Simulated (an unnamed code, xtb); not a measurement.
# Loss of H2: C3H6F2 → C3H4F2 + H2

Species: C3H6F2 `CC(F)CF`, singlet; C3H4F2 `C/C(F)=C/F`, singlet; H2 (hydrogen), singlet. 

Shapes, held fixed at every level: PBE0-D4/def2-TZVP. Flexible molecules stand in one conformer, not always the lowest. Programs: unnamed code, xtb 6.7.1. Electronic energies: no zero-point or thermal term.

```csv
level,kind,ΔE (kJ/mol),less CCSD(T)/CBS estimate,core time (sum over the molecules)
GFN2-xTB,semi-empirical,+185.0,+19.6,–
HF/def2-TZVPP,Hartree–Fock,+170.7,+5.3,–
r2SCAN-D4/def2-TZVPP,meta-GGA,+159.8,-5.6,19 s
PBE0-D4/def2-TZVPP,global hybrid,+169.6,+4.2,12 s
wB97X-V/def2-TZVPP,range-separated hybrid,+173.8,+8.4,30 s
B2PLYP/def2-TZVPP,double hybrid,+157.9,-7.5,22 s
CCSD/def2-TZVPP,coupled cluster or CI,+169.8,+4.4,–
CCSD(T)/CBS estimate,coupled cluster or CI,+165.4,0.0,13 min
```

The highest level, CCSD(T)/CBS estimate, gives ΔE = +165.4 kJ/mol; the levels span +157.9 to +185.0. The column of differences is taken from that level and isn't an error. No measured value is set beside it here. The CBS estimate extrapolates MP2 from def2-TZVPP and def2-QZVPP and adds CCSD(T) − MP2 in the triple-zeta set, cores frozen; for H2 it overshoots the exact energy by about 1 mEh. Core time is wall time times threads, on shared x86 and Arm servers, and rough.

Time and hardware: 20 of the runs behind this (inputs of 2 to 11 atoms) needed 1 to 4 threads of AMD EPYC 9R45 (Zen 5) or Intel Xeon Platinum 8259CL (Skylake/Cascade Lake), where recorded. Some hosts were shared, so the times are rough. The unnamed code was a development build.
